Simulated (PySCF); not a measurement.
NMR data simulated for an unnamed compound:

$^{1}$H NMR (400 MHz, computed): δ 4.50 (dt, J = 52.5, 8.8 Hz, 2H), 2.50 (td, J = 8.8, 6.7 Hz, 2H).

$^{13}$C{$^{1}$H} NMR (computed): δ 119.5 (C, d, J = 19.3 Hz), 79.4 (CH2, d, J = 244.6 Hz), 19.8 (CH2, d, J = 29.9 Hz).

Gas phase, relativity neglected, a single conformation, equivalent nuclei averaged. PBE0/pcSseg-1 with gauge-including orbitals; J couplings at B3LYP/pcJ-1; PBE0-D3(BJ)/def2-SVP geometry; PySCF 2.14.

Referencing at the same level of theory: $^{1}$H and $^{13}$C vs TMS.

**Question.** Which of these does the molecule contain: a Si–H bond, a nitrile, a tert-butyl group, a C≡C triple bond?

**Answer.** 
- A Si–H bond: no.
- A nitrile: yes (δC 119.5).
- A tert-butyl group: no.
- A C≡C triple bond: no.

The data belong to `N#CCCF`, C₃H₄FN; they needn't prove each group on their own.

Carbon signals by region: 1 in the sp2 and nitrile region (100–160 ppm), 1 at 50–100 ppm, 1 below 50 ppm.

Common functionals overestimate the size of one-bond C–F couplings by tens of Hz; these are unscaled. Splittings below 1 Hz are ignored in the labels, and close J values are merged. Unscaled 3J(H,H) at this level run about 10 % above measured values. Shifts are as computed. Against solution values, carbons near 30 ppm lie about +2 ppm off and those near 130 ppm about +5 ppm. Of 1211 compounds with measured shifts, 218 miss one by over three times the rms of a fit or turn the order of signals round; such compounds aren't used in these exercises. Across freely rotating sp3–sp3 bonds, 3J(H,H) is taken as (2 J gauche + J anti)/3 from the one conformer, which assumes equal rotamer populations. 3J across rotatable bonds or in flexible rings reflects this conformer alone.

Wall time of the runs with 9 atoms in the input: PBE0/pcSseg-1 NMR shielding, 4.7 s; B3LYP/pcJ-1 indirect spin-spin coupling, 17 s. They ran on one thread (processor not recorded). The times give a sense of scale, and aren't a controlled comparison.
